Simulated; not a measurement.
A run for the program: U-PBE/def2-TZVPP on C2H4 (SMILES C=C), 2S+1 = 3, a spin state set in the input, which need not be the lowest, at the other state's geometry.

Input:
```yaml
crystal:
  periodic: [false, false, false]
  atoms:
    - {symbol: C, position_ang: [-0.66203009, -0.00497945, -0.01848744]}
    - {symbol: C, position_ang: [0.66203009, 0.00497945, 0.01848744]}
    - {symbol: H, position_ang: [-1.23918624, 0.91176517, -0.00780313]}
    - {symbol: H, position_ang: [-1.22384631, -0.93029085, -0.06097800]}
    - {symbol: H, position_ang: [1.23918624, -0.91176517, 0.00780313]}
    - {symbol: H, position_ang: [1.22384631, 0.93029085, 0.06097800]}
basis:
  gaussian:
    orbitals: def2-TZVPP
hamiltonian:
  xc: {name: PBE}
magnetization: {spin_polarized: true, initial_magnetization: 2}
```

The log:

```
WARN dft: RAYON_NUM_THREADS=1 ignored (pool sized by the plan → 1); use --threads N
Functional definition: PBE
integrals: 0.02 GiB planned
596 factors; their error is unknown
mean field: 0.33 GiB planned
mean field evaluation 1: about -2123.9520 eV, gradient 3.9e1 eV
mean field evaluation 2: about -2114.6439 eV, gradient 5.5e1 eV
mean field evaluation 4: about -2131.5841 eV, gradient 7.0e-1 eV
mean field evaluation 8: about -2131.5720 eV, gradient 4.8e-3 eV
mean field -2131.57194804 eV, -78.3338242591 hartree, gradient 4.3e-5 eV, S^2 2.006581; 0 other end points of the search recorded, 0 dependent functions left out
reference -2131.57198036 eV, -78.3338254467 hartree; 9, 7 occupied and 109, 111 virtual orbitals, 596 factors
Total energy: -2131.57198036 eV, -78.3338254467 hartree
```

The run converged.

Cost: around 0.9 core-seconds (rough).
